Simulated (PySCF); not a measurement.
# AlH5S (SMILES [H][Al]([H])([H])<-[SH2]): levels of theory compared

Wanted: a comparison of 4 runs (B2PLYP/STO-3G, RPA/STO-3G, QCISD(T)/STO-3G, CISD/STO-3G) of AlH5S. The job is set up through a Python script.

The calculation is run with PySCF 2.14.0.

## (1) The molecule

AlH5S: 7 atoms, total charge 0, spin state singlet. SMILES: `[H][Al]([H])([H])<-[SH2]`. The shape was changed from the relaxed one by the stated rule. At this shape the atoms don't form one bonded unit as the SMILES string has it.

Bond lengths: Al1–S2 2.471 Å, S2–H4 1.332 Å, Al1–H5 1.563 Å, Al1–H6 1.577 Å, Al1–H7 1.563 Å. Angles: Al1–S2–H4 90.1°, S2–Al1–H5 96.0°, S2–Al1–H6 92.1°, S2–Al1–H7 95.6°, H5–Al1–H6 118.7°, H5–Al1–H7 120.8°, H6–Al1–H7 118.6°.

## (2) A single-point energy at B2PLYP/STO-3G (run 1)

Input file mol.xyz:

```xyz
7

Al    -0.303131    -1.760481    -1.043235
S     -0.281101    -1.790451     1.427265
H      0.512600     1.030130     1.485280
H     -1.578411    -1.489201     1.444755
H      1.249219    -1.725701    -1.220285
H     -1.099071    -0.399251    -1.077905
H     -1.097691    -3.096111    -1.205735
```

Input file input.py:

```python
from pyscf import gto, dft, mp

system = gto.Mole()
system.atom = 'mol.xyz'
system.verbose = 4
system.spin = 0
system.max_memory = 1860
system.basis = 'sto-3g'
system.build()

mf = dft.RKS(system, xc='0.53*HF + 0.47*B88, 0.73*LYP')
mf.grids.level = 5
mf.conv_tol = 1e-10
mf.kernel()
if not mf.converged:
    mf = mf.newton().run(mf.mo_coeff, mf.mo_occ)

pt = mp.MP2(mf, frozen=10).run()
etot = mf.e_tot + 0.27 * pt.e_corr
print('PT2 part  %.8f' % (0.27 * pt.e_corr))
print('Final energy', etot)
```

Launch:

```
$ OMP_NUM_THREADS=1 python input.py
```

What it wrote:

```text
PySCF version 2.14.0

[... 87 lines left out ...]
converged SCF energy = -635.645577759359
[... 1 line left out ...]
******** <class 'pyscf.mp.mp2.RMP2'> ********
nocc = 7, nmo = 13
frozen orbitals 10
E(RMP2) = -635.917607696579  E_corr = -0.272029937220279
E(SCS-RMP2) = -635.965304815373  E_corr = -0.319727056014322
E_corr(same-spin) = -0.00774100228847668
E_corr(oppo-spin) = -0.264288934931802
PT2 part  -0.07344808
Final energy -635.7190258424085
```

Wall time 4.2 s (1 thread of Intel Xeon 6975P-C (Granite Rapids), shared host); peak memory 0.22 GiB.

## (3) The energy at RPA/STO-3G (run 2)

Input file calc.py:

```python
from pyscf import gto, scf
from pyscf.gw.rpa import RPA

mol = gto.Mole()
mol.atom = [
    ('Al', (-0.303131, -1.760481, -1.043235)),
    ('S', (-0.281101, -1.790451, 1.427265)),
    ('H', (0.512600, 1.030130, 1.485280)),
    ('H', (-1.578411, -1.489201, 1.444755)),
    ('H', (1.249219, -1.725701, -1.220285)),
    ('H', (-1.099071, -0.399251, -1.077905)),
    ('H', (-1.097691, -3.096111, -1.205735)),
]
mol.verbose = 3
mol.max_memory = 1860
mol.basis = 'sto-3g'
mol.spin = 0
mol.charge = 0
mol.build()

mf = scf.RHF(mol)
mf.conv_tol = 1e-10
mf.kernel()
if not mf.converged:
    mf = mf.newton().run(mf.mo_coeff, mf.mo_occ)

rpa = RPA(mf, frozen=10)
rpa.kernel()
e_exx = mf.e_tot
energy = e_exx + rpa.e_corr
print('Final energy', energy)
```

Launch:

```
$ OMP_NUM_THREADS=1 python calc.py
```

What it wrote:

```text
converged SCF energy = -634.740075182492
E(RPA) = -634.473237858486  E_corr = -0.175105627038895  E_hf = -634.298132231447
Final energy -634.9151808095313
```

Run time: 0.54 s. Hardware: 1 thread of Intel Xeon 6975P-C (Granite Rapids), shared host; peak memory 0.12 GiB.

Run 3 isn't shown in full; the table further down has it.

## (4) The energy at CISD/STO-3G (run 4)

Input file run.py:

```python
from pyscf import gto, ci

system = gto.M(
    atom='''
Al    -0.303131    -1.760481    -1.043235
S     -0.281101    -1.790451     1.427265
H      0.512600     1.030130     1.485280
H     -1.578411    -1.489201     1.444755
H      1.249219    -1.725701    -1.220285
H     -1.099071    -0.399251    -1.077905
H     -1.097691    -3.096111    -1.205735
''',
    spin=0,
    max_memory=1860,
    verbose=3,
    basis='sto-3g',
)

myscf = system.RHF()
myscf.conv_tol = 1e-10
myscf.kernel()
if not myscf.converged:
    myscf = myscf.newton().run(myscf.mo_coeff, myscf.mo_occ)

cisd = ci.CISD(myscf, frozen=10)
cisd.kernel()
energy = cisd.e_tot
print('E(%s) = %.9f' % ('CISD', energy))
```

Launch:

```
$ OMP_NUM_THREADS=1 python run.py
```

What it wrote:

```text
converged SCF energy = -634.740075182492
E(RCISD) = -634.9731168385333  E_corr = -0.2330416560408775
E(CISD) = -634.973116839
```

Run time: 0.83 s. Hardware: 1 thread of Intel Xeon 6975P-C (Granite Rapids), shared host; peak memory 0.12 GiB.

## (5) The series

```tsv
run	level	integration grid	energy (Eh)	dipole moment (D) of the reference	HOMO energy (eV)	LUMO energy (eV)	wall time
1	B2PLYP/STO-3G	5	-635.719026	2.95	-5.72	-2.12	4.2 s
2	RPA/STO-3G	–	-634.915181	3.23	-6.69	-0.31	0.54 s
3	QCISD(T)/STO-3G	–	-635.008303	3.23	-6.69	-0.31	0.83 s
4	CISD/STO-3G	–	-634.973117	3.23	-6.69	-0.31	0.83 s
```

## (6) Summary of results

```
                                           quantity          value
                                run 4: total energy  -634.97312 Eh
        run 4: dipole moment (Hartree–Fock density)         3.23 D
         run 4: HOMO energy (Hartree–Fock orbitals)       -6.69 eV
         run 4: LUMO energy (Hartree–Fock orbitals)       -0.31 eV
       run 4: HOMO–LUMO gap (Hartree–Fock orbitals)        6.38 eV
run 4: correlation energy (10 core orbitals frozen)     -233.0 mEh
```

In words: All runs together took 6.4 s, the longest 4.2 s.
